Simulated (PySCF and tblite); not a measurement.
Results of a calculation; reference values are marked as such.
1,3,5-Trioxane, C3H6O3, numbered as in [CH2:1]1[O:2][CH2:3][O:4][CH2:5][O:6]1.

Geometries PBE0-D3(BJ)/def2-SVP; weights from B3LYP-D3(BJ)/def2-TZVP energies and GFN2-xTB thermal corrections, with symmetry numbers and mirror pairs. Conformers within 3 kcal/mol (GFN2-xTB free energy) were kept, 8 at most. Couplings: B3LYP/pcJ-1 (gas phase; spin-dipole term only for pairs with B, N, F, Si or P). Couplings are for ¹³C, ¹H, ¹⁷O. (PySCF 2.14, tblite 0.8.)

The 6-ring runs over atoms 1–2–3–4–5–6. Of a mirror pair one member is shown.

| conformer | shape | weight % |
| --- | --- | --- |
| 1 | 6-ring chair | 99.8 |
| 2 | 6-ring twist-boat (ring torsions 32, -66, 31, 32, -66, 31°) | 0.2 |

Task: Give the couplings in each conformer and the averages at 298.15 K (pairs that fast motion interchanges averaged).

Result: 
| coupling | pairs | 1 | 2 | average (Hz) |
| --- | --- | --- | --- | --- |
| ¹J(C1,O2) | 6 | 26.9 | 27.3 | 26.9 |
| ³J(C1,O4) | 3 | -2.4 | -2.6 | -2.4 |
| ¹J(C1,H1) | 6 | 168.0 | 171.0 | 168.0 |
| ³J(C1,H3) | 12 | 5.6 | 4.0 | 5.6 |
| ²J(H1,O2) | 12 | -8.6 | -9.6 | -8.6 |
| ⁴J(O2,H5) | 6 | -0.9 | 0.0 | -0.9 |
| ²J(H1,H1) | 3 | -7.9 | -5.0 | -7.9 |
| ⁴J(H1,H3) | 6 | -0.8 | -0.2 | -0.8 |

Timing: the run behind this (12 atoms in its input) took 2 min (wall time) on one thread of Arm Neoverse V2. The host was shared with other jobs.
